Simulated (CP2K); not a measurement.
# One shape, several levels: doublet C2H7Al−

We compute a comparison of 3 runs (GFN2-xTB, PM6, GFN1-xTB) of doublet C2H7Al−. 

Program for the calculation: CP2K 2026.2.

2 further runs of the same task are left out: 2 set aside as unsound or not needed.

### 1 The molecule

C2H7Al− has 10 atoms, charge -1, and is taken as a doublet. SMILES of the parent species: `[CH3][AlH][CH3]`. Geometry: relaxed at PBE0-D4/def2-TZVP. That shape belongs to the parent species and isn't relaxed for this state.

Bond lengths: C1–Al2 1.954 Å, Al2–C3 1.954 Å, C1–H4 1.095 Å, C1–H5 1.092 Å, C1–H6 1.096 Å, Al2–H7 1.595 Å, C3–H8 1.093 Å, C3–H9 1.095 Å, C3–H10 1.096 Å. Some angles: C1–Al2–C3 121.2°, C1–Al2–H7 120.2°, C3–Al2–H7 118.5°, Al2–C1–H4 111.1°, Al2–C1–H5 113.4°, Al2–C1–H6 110.4°, Al2–C3–H8 113.4°, Al2–C3–H9 111.0°, Al2–C3–H10 110.5°, H4–C1–H5 108.0°.

### 2 A single-point energy at GFN2-xTB (run 1)

Input file calc.inp:

```
&GLOBAL
   PROJECT_NAME calc
   RUN_TYPE ENERGY
   PRINT_LEVEL MEDIUM
&END
&FORCE_EVAL
   METHOD QS
   &DFT
      CHARGE -1
      MULTIPLICITY 2
      UNRESTRICTED_KOHN_SHAM T
      &QS
         METHOD XTB
         EPS_DEFAULT 1.0E-10
         &XTB
            GFN_TYPE TBLITE
            &TBLITE
               METHOD GFN2
            &END
            CHECK_ATOMIC_CHARGES F
         &END
      &END
      &POISSON
         PERIODIC NONE
         POISSON_SOLVER ANALYTIC
      &END
      &SCF
         SCF_GUESS ATOMIC
         EPS_SCF 1.0E-07
         MAX_SCF 150
         ADDED_MOS 2
         &DIAGONALIZATION
            ALGORITHM STANDARD
         &END
         &MIXING
            METHOD DIRECT_P_MIXING
            ALPHA 0.4
         &END
         &SMEAR ON
            METHOD FERMI_DIRAC
            ELECTRONIC_TEMPERATURE [K] 300
            FIXED_MAGNETIC_MOMENT 1.0
         &END
      &END
      &PRINT
         &MOMENTS
            PERIODIC F
            REFERENCE COM
            MAX_MOMENT 1
         &END
         &MO ON
            ENERGIES T
            OCCUPATION_NUMBERS T
            NDIGITS 6
            &EACH
               QS_SCF 0
            &END
            ADD_LAST NUMERIC
         &END
         &HIRSHFELD OFF
         &END
      &END
   &END
   &SUBSYS
      &CELL
         ABC 13.8 13.7 13.6
         PERIODIC NONE
      &END
      &COORD
         C      5.829750     7.902200     5.996600
         Al     7.545650     7.000400     6.243500
         C      7.952750     6.029600     7.889600
         H      4.994850     7.211800     6.158700
         H      5.711850     8.347100     5.006100
         H      5.708550     8.702300     6.736300
         H      8.654550     7.057400     5.098700
         H      7.117850     5.998600     8.593900
         H      8.250750     4.997700     7.674200
         H      8.805150     6.487700     8.404400
      &END
   &END
&END
```

Started as:

```sh
$ OMP_NUM_THREADS=1 cp2k.psmp calc.inp > calc.out
```

What it wrote:

```text
CP2K| version string:                                       CP2K version 2026.2
[...]
 GLOBAL| Method name                                                        CP2K
[...]
 GLOBAL| Run type                                                         ENERGY
[...]
                             - Atoms:                                         10
[...]
                             - Spherical basis functions:                     24
[...]
 Number of electrons:                                                         10
[...]
  *** SCF run converged in    23 steps ***
[...]
  Fermi energy:                                                -0.00212910997568
[...]
 TB_DIPOLE| Moment [Debye]         -1.21343980      -0.09200130       1.27763577
 TB_DIPOLE| Derivative [a.u.]       0.00000000       0.00000000       0.00000000
[...]
 ENERGY| Total FORCE_EVAL ( QS ) energy [hartree]             -8.981036614138581
[...]
```

Wall time 0.26 s (1 thread of Arm Neoverse V2, shared host).

### 3 The energy at PM6 (run 2)

Input file molecule.inp:

```
&GLOBAL
  PROJECT_NAME molecule
  RUN_TYPE ENERGY
  PRINT_LEVEL MEDIUM
&END GLOBAL

&FORCE_EVAL
  METHOD QUICKSTEP
  &DFT
    CHARGE -1
    MULTIPLICITY 2
    SPIN_POLARIZED T
    &QS
      METHOD PM6
      EPS_DEFAULT 1.0E-10
      &SE
        &COULOMB
          CUTOFF [angstrom] 50
          RC_RANGE [angstrom] 0
        &END COULOMB
        &EXCHANGE
          CUTOFF [angstrom] 50
          RC_RANGE [angstrom] 0
        &END EXCHANGE
      &END SE
    &END QS
    &POISSON
      PERIODIC NONE
      POISSON_SOLVER ANALYTIC
    &END POISSON
    ! self-consistent field
    &SCF
      SCF_GUESS ATOMIC
      EPS_SCF 1.0E-07
      MAX_SCF 80
      &DIAGONALIZATION
        ALGORITHM STANDARD
      &END DIAGONALIZATION
      &MIXING
        METHOD DIRECT_P_MIXING
        ALPHA 0.4
      &END MIXING
    &END SCF
    ! extra output
    &PRINT
      &MOMENTS
        PERIODIC F
        REFERENCE COM
        MAX_MOMENT 1
      &END MOMENTS
      &MO ON
        ENERGIES T
        OCCUPATION_NUMBERS T
        NDIGITS 6
        &EACH
          QS_SCF 0
        &END EACH
        ADD_LAST NUMERIC
      &END MO
      &HIRSHFELD OFF
      &END HIRSHFELD
    &END PRINT
  &END DFT
  &SUBSYS
    &CELL
      ABC 11.8 11.7 11.6
      PERIODIC NONE
    &END CELL
    &COORD
      C     -1.219100     0.923600    -0.783300
      Al     0.496800     0.021800    -0.536400
      C      0.903900    -0.949000     1.109700
      H     -2.054000     0.233200    -0.621200
      H     -1.337000     1.368500    -1.773800
      H     -1.340300     1.723700    -0.043600
      H      1.605700     0.078800    -1.681200
      H      0.069000    -0.980000     1.814000
      H      1.201900    -1.980900     0.894300
      H      1.756300    -0.490900     1.624500
    &END COORD
    &TOPOLOGY
      &CENTER_COORDINATES
      &END CENTER_COORDINATES
    &END TOPOLOGY
  &END SUBSYS
&END FORCE_EVAL
```

Started as:

```sh
$ OMP_NUM_THREADS=1 cp2k.psmp -i molecule.inp > molecule.out 2>&1
```

What it wrote:

```text
CP2K| version string:                                       CP2K version 2026.2
[...]
 GLOBAL| Method name                                                        CP2K
[...]
 GLOBAL| Run type                                                         ENERGY
[...]
                             - Atoms:                                         10
[...]
                             - Spherical basis functions:                     24
[...]
 Number of electrons:                                                         10
[...]
     1 P_Mix/Diag. 0.40E+00    0.0     0.39791050        -7.8549753443 -7.85E+00
[...]
    26 DIIS/Diag.  0.67E-07    0.0     0.00000008       -14.3142967991 -1.67E-13
  *** SCF run converged in    26 steps ***
  Core-core repulsion energy [eV]:                            800.73892520699894
  Core Hamiltonian energy [eV]:                              -640.07335509582754
  Two-electron integral energy [eV]:                        -1100.35478989902003
  Electronic energy [eV]:                                   -1190.25075004533733
  Total energy [eV]:                                         -389.51182483833850
  Atomic reference energy [eV]:                               391.27738040606710
  Heat of formation [kcal/mol]:                                40.71468184529658
[...]
 SE_DIPOLE| Moment [Debye]          1.32880800       0.05235672      -1.47674131
 SE_DIPOLE| Derivative [a.u.]       0.00000000       0.00000000       0.00000000
 ENERGY| Total FORCE_EVAL ( QS ) energy [hartree]            -14.314296799149734
[...]
```

Wall time 0.24 s (1 thread of Arm Neoverse V2, shared host).

### 4 A single-point energy at GFN1-xTB (run 3)

Input file molecule.inp:

```
&GLOBAL
   PROJECT molecule
   RUN_TYPE ENERGY
   PRINT_LEVEL MEDIUM
&END GLOBAL

&FORCE_EVAL
   METHOD QS
   &DFT
      CHARGE -1
      MULTIPLICITY 2
      UNRESTRICTED_KOHN_SHAM T
      &QS
         METHOD XTB
         EPS_DEFAULT 1.0E-10
         &XTB
            GFN_TYPE TBLITE
            &TBLITE
               METHOD GFN1
            &END TBLITE
            CHECK_ATOMIC_CHARGES F
         &END XTB
      &END QS
      &POISSON
         PERIODIC NONE
         POISSON_SOLVER ANALYTIC
      &END POISSON
      &SCF
         SCF_GUESS ATOMIC
         EPS_SCF 1.0E-06
         MAX_SCF 150
         ADDED_MOS 2
         &DIAGONALIZATION
            ALGORITHM STANDARD
         &END DIAGONALIZATION
         &MIXING
            METHOD DIRECT_P_MIXING
            ALPHA 0.4
         &END MIXING
         &SMEAR ON
            METHOD FERMI_DIRAC
            ELECTRONIC_TEMPERATURE [K] 300
            FIXED_MAGNETIC_MOMENT 1.0
         &END SMEAR
      &END SCF
      &PRINT
         &MOMENTS
            PERIODIC F
            REFERENCE COM
            MAX_MOMENT 1
         &END MOMENTS
         &MO ON
            ENERGIES T
            OCCUPATION_NUMBERS T
            NDIGITS 6
            &EACH
               QS_SCF 0
            &END EACH
            ADD_LAST NUMERIC
         &END MO
         &HIRSHFELD OFF
         &END HIRSHFELD
      &END PRINT
   &END DFT
   &SUBSYS
      &CELL
         ABC 19.8 19.7 19.6
         PERIODIC NONE
      &END CELL
      &COORD
         C     -1.219100     0.923600    -0.783300
         Al     0.496800     0.021800    -0.536400
         C      0.903900    -0.949000     1.109700
         H     -2.054000     0.233200    -0.621200
         H     -1.337000     1.368500    -1.773800
         H     -1.340300     1.723700    -0.043600
         H      1.605700     0.078800    -1.681200
         H      0.069000    -0.980000     1.814000
         H      1.201900    -1.980900     0.894300
         H      1.756300    -0.490900     1.624500
      &END COORD
      &TOPOLOGY
         &CENTER_COORDINATES
         &END CENTER_COORDINATES
      &END TOPOLOGY
   &END SUBSYS
&END FORCE_EVAL
```

Started as:

```sh
$ OMP_NUM_THREADS=1 cp2k.psmp molecule.inp > molecule.out
```

What it wrote:

```text
CP2K| version string:                                       CP2K version 2026.2
[...]
 GLOBAL| Method name                                                        CP2K
[...]
 GLOBAL| Run type                                                         ENERGY
[...]
                             - Atoms:                                         10
[...]
                             - Spherical basis functions:                     31
[...]
 Number of electrons:                                                         10
[...]
  *** SCF run converged in    11 steps ***
[...]
  Fermi energy:                                                 0.01104733144243
[...]
 TB_DIPOLE| Moment [Debye]         -0.98339862      -0.03489851       0.94078648
 TB_DIPOLE| Derivative [a.u.]       0.00000000       0.00000000       0.00000000
[...]
 ENERGY| Total FORCE_EVAL ( QS ) energy [hartree]             -9.347332003120322
[...]
```

It took 0.22 s on 1 thread of Arm Neoverse V2, shared host.

### 5 All runs side by side

```
run     level  iteration cap                cell  energy (Eh)  HOMO energy (eV)  LUMO energy (eV)  dispersion energy (kJ/mol)  wall time
  1  GFN2-xTB            150  (13.8, 13.7, 13.6)    -8.981037             -0.06              0.37                      -14.72     0.26 s
  2       PM6             80  (11.8, 11.7, 11.6)   -14.314297              0.71                 –                           –     0.24 s
  3  GFN1-xTB            150  (19.8, 19.7, 19.6)    -9.347332              0.13              0.40                       -5.91     0.22 s
```

### 6 Results

| quantity | value |
| --- | --- |
| run 3: total energy | -9.34733 Eh |
| run 3: HOMO energy (highest over α and β) | 0.13 eV |
| run 3: LUMO energy (lowest over α and β) | 0.40 eV |
| run 3: dispersion energy | -5.91 kJ/mol |

**Reading.** Force-field and semi-empirical energies have zeros of their own, so their totals don't compare. All runs together took 0.72 s, the longest 0.26 s.
